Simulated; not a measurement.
Basis-set extrapolation for C4H5ClO, SMILES `C/C(C=O)=C\Cl` (PBE0-D4/def2-TZVP geometry, frozen core, the Gaussian-basis code of the program). Multiplicity 1, RHF reference.

```json
{"": "HF", "def2-TZVPP": "-688.822309", "def2-QZVPP": "-688.845217"}
{"": "MP2 correlation", "def2-TZVPP": "-1.065364", "def2-QZVPP": "-1.144300"}
{"": "CCSD(T) correlation", "def2-TZVPP": "-1.155621", "def2-QZVPP": "not run"}
```

Energies in hartree. Use E(X) = E(∞) + A·exp(−7.88·√X) for Hartree–Fock and E(X) = E(∞) + B·X^(−2.97) for correlation, with X = 3 and 4, and add CCSD(T) minus MP2 of the smaller set to the MP2 limit.

Problem. What is the CCSD(T) energy at the basis-set limit?

Solution. HF limit: -688.845217 + (-0.022908) × 0.13774 = -688.84837. MP2 limit: -1.144300 + (-0.078936) × 0.74074 = -1.20277. Higher-order term: -1.155621 − (-1.065364) = -0.09026. Total: -690.14140 hartree, 429.2 kJ/mol below CCSD(T)/def2-TZVPP.

Wall times of runs on this molecule (11 atoms): PBE0-D4/def2-TZVPP single point, 3.7 s; MP2/def2-QZVPP single point, 35 s; PBE0-D4/def2-TZVP relaxation, 67 s; CCSD(T)/def2-TZVPP single point, 4.7 min. They ran on 4 threads of Arm Neoverse V1. The hosts were shared, and the program was a development build.
